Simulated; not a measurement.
The input, for the program:

```yaml
crystal:
  periodic: [false, false, false]
  atoms:
    - {symbol: Mo, position_ang: [0.000000, 0.000000, 1.633933]}
    - {symbol: C, position_ang: [0.000000, 0.000000, -0.234867]}
    - {symbol: O, position_ang: [0.000000, 0.000000, -1.399067]}
basis:
  gaussian: {orbitals: def2-SVP}
magnetization: {spin_polarized: true, initial_magnetization: 0}
correlation: {method: ccsdt_q, electrons: outside_noble_gas}
```

```sh
$ dft run in.yaml --threads 2 --pin off --events-out ev --progress --plain --max-ram 24576MiB --backend cuda --devices 0, --max-vram 18GiB
```

Log:

```
1036 factors; integrals over basis functions are off by at most 1.5e-7 eV
mean field evaluation 1: about -4891.4884 eV, gradient 3.2e1 eV
mean field evaluation 2: about -4891.6107 eV, gradient 3.2e1 eV
mean field evaluation 4: about -4897.4412 eV, gradient 3.7e0 eV
mean field evaluation 8: about -4897.6629 eV, gradient 3.1e-1 eV
mean field evaluation 16: about -4897.8592 eV, gradient 1.4e0 eV
mean field evaluation 32: about -4899.3668 eV, gradient 2.6e-1 eV
mean field evaluation 64: about -4899.3576 eV, gradient 3.0e-1 eV
mean field evaluation 96: about -4895.9153 eV, gradient 1.5e1 eV
mean field evaluation 128: about -4899.2812 eV, gradient 7.4e-2 eV
mean field evaluation 160: about -4898.6496 eV, gradient 7.8e-3 eV
...
cycle   3  -13.76209865 eV  change    4.7e-6 eV  update   1.1e-6
cycle   4  -13.76209185 eV  change    6.8e-6 eV  update   8.7e-7
cycle   5  -13.76208898 eV  change    2.9e-6 eV  update   6.6e-7
cycle   6  -13.76208646 eV  change    2.5e-6 eV  update   5.4e-7
cycle   7  -13.76208497 eV  change    1.5e-6 eV  update   4.0e-7
cycle   8  -13.76208358 eV  change    1.4e-6 eV  update   3.2e-7
cycle   9  -13.76208225 eV  change    1.3e-6 eV  update   2.6e-7
cycle  10  -13.76208148 eV  change    7.7e-7 eV  update   2.0e-7
cycle  11  -13.76208077 eV  change    7.1e-7 eV  update   1.5e-7
cycle  12  -13.76208076 eV  change    1.4e-8 eV  update   1.1e-7
perturbative correction -0.26863279 eV, -0.0098720730 hartree
WARN: the results are in doubt because among natural orbitals the method converges to other amplitudes
Total energy: -4913.35912818 eV, -180.5626175663 hartree
In doubt: among natural orbitals the method converges to other amplitudes
```

Ran on 2 threads of AMD EPYC 7R13 with a shared H100 80 GB, shared host: 60 s wall, 1.1 GiB peak host memory.
